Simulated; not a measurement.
Input file:

```yaml
crystal:
  periodic: [false, false, false]
  atoms:
    - {symbol: Ge, position_ang: [0.000158, -0.000101, -0.017546]}
    - {symbol: H, position_ang: [1.464297, 0.000648, 0.442604]}
    - {symbol: H, position_ang: [-0.701030, 1.304162, 0.395821]}
    - {symbol: H, position_ang: [-0.774672, -1.297524, 0.426057]}
basis:
  gaussian: {orbitals: 6-31G}
magnetization: {spin_polarized: false, initial_magnetization: 1}
correlation: {active_space: {ras: {orbitals: [3, 1, 17], electrons: 7, max_holes: 2, max_particles: 2}, fixed_orbitals: true}}
scf: {lower_state_search: off}
```

```sh
$ dft run in.yaml --threads 1 --pin off --events-out ev --progress --plain --max-ram 2393MiB
```

(1) Roughly how long does this take on 1 thread of Arm Neoverse V2, shared host, and how much host memory?

```
these checks for a lower state are left out or cut short: stability, starts, cluster_reference, orbital_swaps, neighbouring_geometries, increment
346 factors; integrals over basis functions are off by at most 5.2e-4 eV
mean field evaluation 1: about -56509.7304 eV, gradient 7.5e0 eV
mean field evaluation 2: about -56509.7642 eV, gradient 7.6e0 eV
mean field evaluation 4: about -56510.1422 eV, gradient 1.3e0 eV
mean field evaluation 8: about -56510.1452 eV, gradient 3.5e-4 eV
mean field -56510.14523098 eV, -2076.7095332862 hartree, gradient 1.9e-6 eV, S^2 0.750000; 0 other end points of the search recorded, 0 dependent functions left out
reference -56510.14523098 eV, -2076.7095332862 hartree; 18, 17 occupied and 17, 18 virtual orbitals, 346 factors
state -56512.00355329 eV, -2076.7778253717 hartree
Total energy: -56512.00355329 eV, -2076.7778253717 hartree
Checks for a lower state left out: stability, starts, cluster_reference, orbital_swaps, neighbouring_geometries, increment
```

Natural occupations: 1.9790 1.9663 1.9650 0.9967 0.0319 0.0220 0.0216 0.0039 0.0038 0.0037 0.0027 0.0010 0.0009 0.0009 0.0001 0.0001 0.0001 0.0001 0.0001 0.0000 0.0000.

Results:

(1) 0.36 s wall and 0.07 GiB.
